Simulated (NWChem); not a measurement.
Species: pyridine (C5H5N); SMILES c1ccncc1

Program: NWChem. Pople sets run with spherical d functions. All runs use the structure optimised with PBE-D3(BJ)/def2-SVP. Static field.

```csv
level,basis functions,isotropic polarisability (bohr³),anisotropy (bohr³)
PBE/6-31G*,94,51.9,46.9
PBE/6-31+G*,118,62.6,38.3
PBE/def2-SVP,109,54.9,43.0
PBE/def2-SVPD,160,64.1,37.6
PBE/aug-cc-pVDZ,183,…,37.6
```

Problem. Fill in the missing entries.

Solution. 
- PBE/aug-cc-pVDZ, isotropic polarisability (bohr³): 66.4
